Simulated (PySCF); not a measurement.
# NaCl (SMILES [Na][Cl]) at r2SCAN/aug-cc-pVTZ

Aim: the vertical ionisation energy of NaCl at r2SCAN/aug-cc-pVTZ, from 2 runs. 

The results are computed with PySCF 2.14.0.

4 further runs of the same task are left out: 4 set aside as unsound or not needed.

## Step 1: The system as given

NaCl: 2 atoms, total charge 0, spin state singlet. SMILES: `[Na][Cl]`. The shape is that of a PBE0-D4/def2-TZVP optimisation.

Bond lengths: Na1–Cl2 2.358 Å.

## Step 2: A single-point energy at r2SCAN/aug-cc-pVTZ

Input file calc.py:

```python
# [Na][Cl]
from pyscf import gto, dft

molecule = gto.Mole()
molecule.atom = [
    ('Na', (-0.989600, 0.304100, -0.517000)),
    ('Cl', (1.019100, -0.364200, 0.521000)),
]
molecule.max_memory = 1860
molecule.verbose = 3
molecule.basis = 'aug-cc-pvtz'
molecule.build()

ks = dft.RKS(molecule, xc='r2scan')
ks.grids.level = 5
ks.conv_tol = 1e-10
ks.kernel()
if not ks.converged:
    ks = ks.newton().run(ks.mo_coeff, ks.mo_occ)

etot = ks.e_tot
print('Final energy', etot)
```

The run is started by

```bash
$ OMP_NUM_THREADS=1 python calc.py
```

Output:

```text
converged SCF energy = -622.528368336465
Final energy -622.528368336465
```

It took 12 s on 1 thread of Arm Neoverse V2, shared host; peak memory 0.52 GiB.

## Step 3: The doublet cation, same level

Input file calc.py:

```python
from pyscf import gto, dft

system = gto.Mole()
system.atom = [
    ('Na', (-0.989600, 0.304100, -0.517000)),
    ('Cl', (1.019100, -0.364200, 0.521000)),
]
system.charge = 1
system.spin = 1
system.verbose = 3
system.basis = 'aug-cc-pvtz'
system.max_memory = 1860
system.build()

mf = dft.UKS(system, xc='r2scan')
mf.grids.level = 5
mf.conv_tol = 1e-10
mf.kernel()
if not mf.converged:
    mf = mf.newton().run(mf.mo_coeff, mf.mo_occ)

e_tot = mf.e_tot
print(f'total energy: {e_tot:.8f} hartree')
```

The run is started by

```bash
$ OMP_NUM_THREADS=1 python calc.py
```

Output:

```text
converged SCF energy = -622.187981927634  <S^2> = 0.75602898  2S+1 = 2.0060199
total energy: -622.18798193 hartree
```

Run time: 22 s. Hardware: 1 thread of Arm Neoverse V2, shared host; peak memory 0.53 GiB.

## Step 4: Outcome

At r2SCAN/aug-cc-pVTZ:

```
                                          quantity          value
                        singlet NaCl: total energy  -622.52837 Eh
                       singlet NaCl: dipole moment         8.95 D
                         singlet NaCl: HOMO energy       -5.47 eV
                         singlet NaCl: LUMO energy       -1.49 eV
                       singlet NaCl: HOMO–LUMO gap        3.97 eV
                      doublet cation: total energy  -622.18798 Eh
doublet cation: HOMO energy (highest over α and β)      -14.23 eV
 doublet cation: LUMO energy (lowest over α and β)      -12.96 eV
                              doublet cation: ⟨S²⟩          0.756
vertical ionisation energy (to the doublet cation)       9.262 eV
```

What this shows: The vertical ionisation energy comes to 9.26 eV (214 kcal/mol). −ε(HOMO) before ionisation, 5.47 eV, is 3.79 eV below this ionisation energy.
